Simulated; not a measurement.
Antifluorite Na₂Se was calculated with PBE-D4 (plane waves, PAW).

Run with plane-wave cutoff 520 eV, 8×8×8 k mesh, Fermi–Dirac smearing 0.01 eV, scalar-relativistic PAW data made under PBE.

Computed points:

| V (Å³/atom) | E − E_lowest (meV/atom) | P (GPa) |
|---|---|---|
| 24.529 | 8.23 | 1.777 |
| 25.051 | 3.53 | 1.121 |
| 25.573 | 0.85 | 0.531 |
| 26.094 | 0.00 | 0.001 |
| 26.616 | 0.79 | -0.476 |
| 27.138 | 3.05 | -0.905 |
| 27.660 | 6.63 | -1.291 |

Question: Estimate the bulk modulus and its pressure derivative from these points.

Answer: V0 = 26.096 Å³/atom, B0 = 25.1 GPa, B′ = 4.3 (fit to the energies at full precision).

Static lattice: no zero-point or thermal effects.
